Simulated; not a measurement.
**Energy profile**

The step: C₃H₆ (C=CC) + NH₃ → C₃H₆ (C=CC) + NH₃; bonds formed: H1–N7, C5–H6; bonds broken: H1–C2, H6–N7 (atoms numbered as in the saddle structure below).

```
atom    x (Å)    y (Å)    z (Å)
  H1   1.1071  -0.1803  -0.3769
  C2   0.4090  -1.0710   0.9585
  C3  -0.8345  -0.7152   0.4474
  H4  -1.3806  -1.5102  -0.0650
  C5  -1.3513   0.5667   0.2940
  H6  -0.0211   0.8694  -0.8028
  N7   1.0455   0.6808  -1.0930
  H8   0.8972  -0.4123   1.6773
  H9   0.6745  -2.1189   1.0344
 H10  -1.0093   1.3614   0.9575
 H11  -2.3497   0.6948  -0.1073
 H12   1.6699   1.4418  -0.8680
 H13   1.1432   0.3929  -2.0560
```

Electronic energies by CCSD(T) at an estimated basis limit (MP2 extrapolated from triple and quadruple zeta, plus CCSD(T) − MP2 in triple zeta), on PBE0-D4/def2-TZVP structures; C3H9N, closed shell; no counterpoise correction. Computed with an electronic-structure code (basis: def2-TZVPP and def2-QZVPP); correlated methods freeze the cores. Extrapolation: Hartree–Fock as exp(−7.88 √X), correlation as X^−2.97.

Question: Give the profile in kcal/mol, counted from the separated reactants. (To be estimated.)

Answer: By the calculation:
```json
{"point": "separated: C3H6 (linked as [CH2][CH][CH3]; H1, C2, C3, H4, C5, H8, H9, H10, H11; singlet) + NH3 (H6, N7, H12, H13; singlet)", "kcal/mol": "0.00"}
{"point": "start structure", "kcal/mol": "-2.20"}
{"point": "saddle", "kcal/mol": "53.07"}
{"point": "end structure", "kcal/mol": "-2.20"}
{"point": "separated: NH3 (H1, N7, H12, H13; singlet) + C3H6 (linked as [CH2][CH][CH3]; C2, C3, H4, C5, H6, H8, H9, H10, H11; singlet)", "kcal/mol": "0.00"}
```

T1 diagnostic: at most 0.013.

For scale, one of the runs: CCSD(T)/def2-TZVPP, 250 basis functions, launched by `dft run in.yaml --threads 4 --pin off --events-out ev --progress --plain --max-ram 9574MiB`. Hardware: 4 CPU threads of a Oxide Virtual Turin-like, shared host. Wall time 66 s; peak host memory 5.6 GiB.
